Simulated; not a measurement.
Job for the program: R-PBE/def2-TZVPPD on C2H2 (SMILES C#C) with ghost functions, monomers drawn apart or pushed together. Files ending in .json are basis or fitting sets from the Basis Set Exchange.

Input:
```yaml
crystal:
  periodic: [false, false, false]
  atoms:
    - {symbol: C, position_ang: [-0.09028167, 0.00907680, 2.74060593]}
    - {symbol: C, position_ang: [-0.17526171, 0.01762293, 3.93506348]}
    - {symbol: H, position_ang: [-0.01491039, 0.00134984, 1.67809115]}
    - {symbol: H, position_ang: [-0.25059957, 0.02489814, 4.99493399]}
basis:
  gaussian:
    orbitals: def2-TZVPPD.json
    ghost_atoms:
      - {symbol: C, position_ang: [0.73750248, -0.13074485, -0.66725467]}
      - {symbol: C, position_ang: [-0.43466452, 0.09780457, -0.75002764]}
      - {symbol: H, position_ang: [1.77855594, -0.33368749, -0.59542961]}
      - {symbol: H, position_ang: [-1.47549234, 0.30065028, -0.82532973]}
hamiltonian:
  xc: {name: PBE}
scf: {lower_state_search: off}
```

The log:

```
WARN dft: RAYON_NUM_THREADS=1 ignored (pool sized by the plan → 1); use --threads N
Functional definition: PBE
these checks for a lower state are left out or cut short: stability, starts, cluster_reference, orbital_swaps, neighbouring_geometries, increment
integrals: 0.08 GiB planned
882 factors; their error is unknown
mean field: 0.78 GiB planned
mean field evaluation 1: about -2095.9242 eV, gradient 5.0e1 eV
mean field evaluation 2: about -2089.4446 eV, gradient 6.8e1 eV
mean field evaluation 4: about -2102.1522 eV, gradient 1.3e0 eV
mean field evaluation 8: about -2102.1419 eV, gradient 3.7e-2 eV
mean field -2102.14191135 eV, -77.2522903590 hartree, gradient 5.5e-6 eV, S^2 0.000000; 0 other end points of the search recorded, 0 dependent functions left out
reference -2102.14194476 eV, -77.2522915868 hartree; 7, 7 occupied and 209, 209 virtual orbitals, 882 factors
Total energy: -2102.14194476 eV, -77.2522915868 hartree
Checks for a lower state left out: stability, starts, cluster_reference, orbital_swaps, neighbouring_geometries, increment
```

The run converged.

Cost: roughly 0.8 core-seconds.
